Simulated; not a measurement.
Input (B2GP-PLYP/def2-TZVPD):

Input:
```yaml
crystal:
  periodic: [false, false, false]
  atoms:
    - {symbol: O, position_ang: [0.18079969, 1.35809733, -0.27389077]}
    - {symbol: C, position_ang: [0.01481803, 0.05795521, 0.48622585]}
    - {symbol: H, position_ang: [0.27730306, 1.99334323, 0.43466644]}
    - {symbol: C, position_ang: [-1.30430824, -0.50114073, -0.00064997]}
    - {symbol: C, position_ang: [1.12259101, -0.83120874, -0.03526909]}
    - {symbol: H, position_ang: [-1.34571266, -0.63816707, -1.11781867]}
    - {symbol: H, position_ang: [1.09460006, -0.97005936, -1.15262913]}
    - {symbol: H, position_ang: [-2.14719011, 0.14726524, 0.26486815]}
    - {symbol: H, position_ang: [2.11509679, -0.43242283, 0.20406769]}
    - {symbol: H, position_ang: [-1.49493930, -1.48572808, 0.44625857]}
    - {symbol: H, position_ang: [1.05583988, -1.83264425, 0.40987234]}
basis:
  gaussian:
    orbitals: def2-TZVPD
hamiltonian:
  xc: {name: B2GP-PLYP}
total_charge: -1
magnetization: {spin_polarized: false}
correlation: {electrons: outside_noble_gas}
```

Output:

```
Functional definition: B2GP-PLYP
integrals: 0.41 GiB planned
1493 factors; integrals over basis functions are off by at most 8.9e-4 eV
mean field: 1.20 GiB planned
mean field evaluation 1: about -5255.6050 eV, gradient 3.1e1 eV
mean field evaluation 2: about -5255.6388 eV, gradient 3.1e1 eV
mean field evaluation 4: about -5258.0761 eV, gradient 4.5e0 eV
mean field evaluation 8: about -5258.1326 eV, gradient 3.3e-1 eV
mean field evaluation 16: about -5258.1332 eV, gradient 3.4e-4 eV
mean field -5258.13324758 eV, -193.2328327579 hartree, gradient 6.7e-6 eV, S^2 0.000000; 0 other end points of the search recorded, 0 dependent functions left out
4 core orbitals not correlated
reference -5258.13338039 eV, -193.2328376387 hartree; 13, 13 occupied and 197, 197 virtual orbitals, 1493 factors
second order -24.58012659 eV of doubles, -0.00000000 eV of singles
Total energy: -5266.98222597 eV, -193.5580267154 hartree
```

It need not be the lowest isomer of its formula. Whether it binds its extra electron was not tested at this geometry.
